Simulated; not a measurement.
A nudged elastic band was laid between two geometries of C4H7NO (13 atoms, charge 0, multiplicity 1).

Theory: RKS B3LYP-D4/6-31G.

| Quantity | Value |
| --- | --- |
| movable images | 5 |
| climbing image | yes |
| spring | 5.0 eV/Å² |
| optimiser | quadratic models (default) |
| start path | IDPP |
| force threshold | 0.05 eV/Å |
| iteration limit | 60 |
| end points | relaxed |

Image 0:

```xyz
13
Properties=species:S:1:pos:R:3
C -0.300 -1.532 1.770
C 0.635 -0.639 1.422
C 0.572 0.211 0.227
N 1.513 1.045 -0.033
O -0.589 -0.018 -0.519
C -0.788 0.761 -1.730
H -0.196 -2.133 2.668
H -1.189 -1.684 1.169
H 1.529 -0.480 2.016
H 1.405 1.607 -0.882
H -1.742 0.423 -2.132
H -0.838 1.833 -1.506
H 0.009 0.572 -2.457
```

Image 6:

```xyz
13
Properties=species:S:1:pos:R:3
C -0.212 -1.469 1.741
C 0.657 -0.543 1.316
C 0.481 0.259 0.093
N 1.277 1.154 -0.378
O -0.688 -0.035 -0.571
C -0.952 0.709 -1.802
H -0.036 -2.035 2.650
H -1.120 -1.679 1.187
H 1.566 -0.336 1.875
H 2.119 1.300 0.186
H -1.914 0.336 -2.150
H -0.992 1.782 -1.597
H -0.164 0.523 -2.535
```

(1) What changes between the two ends?

(2) What energy profile does the band end with?

(3) What is the geometry of the highest image?

(4) What are the harmonic wavenumbers there?

Answers

(1) No bond is made or broken. The dihedral O5–C3–N4–H10 changes from 0 to -180° by way of a nearly straight angle C3–N4–H10 (up to 180°), not by a turn about the bond.

(2) The run converged. The highest image is number 3 of 0 to 6, 0.74 eV above the first end and 0.82 eV above the last; the last end lies 0.08 eV below the first. A vibrational analysis at the climbing image gives one clearly imaginary mode, 942i cm⁻¹: a first-order saddle point. Limits of this set-up: no polarisation functions.

```csv
image,path coordinate (Å),energy (eV),angle C3–N4–H10 (°)
0,0.00,0.00,117
1,0.31,0.08,125
2,0.62,0.42,146
3,0.93,0.74,180
4,1.26,0.39,145
5,1.59,0.02,124
6,1.93,-0.08,114
```

(3) 
```xyz
13
Properties=species:S:1:pos:R:3
C -0.222 -1.502 1.790
C 0.665 -0.587 1.377
C 0.528 0.240 0.155
N 1.340 1.092 -0.244
O -0.679 -0.075 -0.515
C -0.940 0.667 -1.736
H -0.060 -2.076 2.697
H -1.129 -1.698 1.230
H 1.575 -0.388 1.936
H 1.986 1.766 -0.564
H -1.898 0.297 -2.099
H -0.993 1.742 -1.535
H -0.153 0.488 -2.476
```

(4) 942i, 99, 135, 173, 228, 334, 400, 500, 536, 620, 794, 794, 987, 1012, 1051, 1073, 1168, 1193, 1242, 1349, 1472, 1486, 1521, 1542, 1703, 1826, 3051, 3122, 3177, 3182, 3206, 3279, 3981 cm⁻¹.

The run took 2.7 min on 1 thread of Arm Neoverse V1, with other jobs on the host, peak memory 0.16 GiB.
